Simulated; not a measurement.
Two isomers of C3H5O: A = `C=CC[O]`•, B = `[CH2]C1CO1`•.

Program: an electronic-structure code. Geometries: PBE0-D4/def2-TZVP. ΔE: electronic, gas phase. CBS: MP2 limit from def2 TZ/QZ plus the TZ coupled-cluster correction, frozen cores. DFT in def2-TZVPP. B3LYP here is the variant with VWN-RPA as its local correlation; programs differ in this. No spin–orbit coupling; open shells (•) take unrestricted orbitals. Each species was taken in one conformer, which may not be the lowest.

A:

Z-matrix (Å, degrees):
```
C
C 1 1.497
O 1 1.356 2 115.4
H 1 1.104 2 111.9 3 129.7
H 1 1.114 2 109.4 3 -115.6
C 2 1.324 1 123.3 3 -134.1
H 2 1.087 1 115.6 3 45.4
H 6 1.086 2 121.3 1 0.4
H 6 1.084 2 121.8 1 -179.7
```

B:

Z-matrix (Å, degrees):
```
C
C 1 1.477
O 1 1.441 2 57.6
C 1 1.444 2 122.2 3 -103.7
H 1 1.088 2 116.2 3 102.0
H 2 1.088 1 118.8 3 -105.0
H 2 1.088 1 118.8 3 104.7
H 4 1.082 1 119.8 2 34.1
H 4 1.081 1 120.9 2 -146.3
```

**Question.** Which is lower in electronic energy at CCSD(T)/CBS, and by how much? (An estimate is asked.)

**Answer.** The calculation gave: A, by 5.7 kJ/mol.

**Question.** Give E(B) − E(A) in kJ/mol with B3LYP-D4, ωB97M-V, LDA (SPW92), PBE0-D4, CCSD(T)/def2-SVP, BLYP-D4, r2SCAN-D4. (Estimate.)

**Answer.** Computed: B3LYP-D4 20.3, ωB97M-V 10.1, LDA (SPW92) -15.0, PBE0-D4 1.6, CCSD(T)/def2-SVP 16.7, BLYP-D4 22.1, r2SCAN-D4 -0.3. The order is the other way round with LDA (SPW92).

**Question.** Does the order hold for the free energy at 298.15 K (harmonic terms from PBE0-D4)? (Estimate.)

**Answer.** Computed: Yes: G(B) − G(A) = +8.4 kJ/mol, for one conformer each.

Largest T1 diagnostic: 0.020.

Leaving LDA and LC-ωPBE aside and taking each functional with its dispersion term where it has one, the values, not all of them listed here, spread over 33.5 kJ/mol, from PBE-QIDH to BHLYP-D4. LDA lies −15.5 kJ/mol from PBE without D4. From BLYP to BHLYP (50 % exact exchange), in def2-TZVPP and without D4, E(B) − E(A) moves by +6.8 kJ/mol.

Wall times of runs on species here (9 atoms): LC-wPBE/def2-TZVPP single point, 1.1 s; BHLYP-D4/def2-TZVPP single point (2 runs), 1.1 to 6.5 s each; B3LYP-D4/def2-TZVPP single point (2 runs), 1.1 to 8.5 s each; B97M-V/def2-TZVPP single point (2 runs), 2.3 to 19 s each; PBE0-D4/def2-TZVP relaxation (2 runs), 6 to 64 s each; CCSD(T)/def2-TZVPP single point (2 runs), 45 s to 3 min each. They ran on 4 threads of AMD EPYC 9R45 (where recorded). Some hosts were shared with other jobs. The program was a development build.
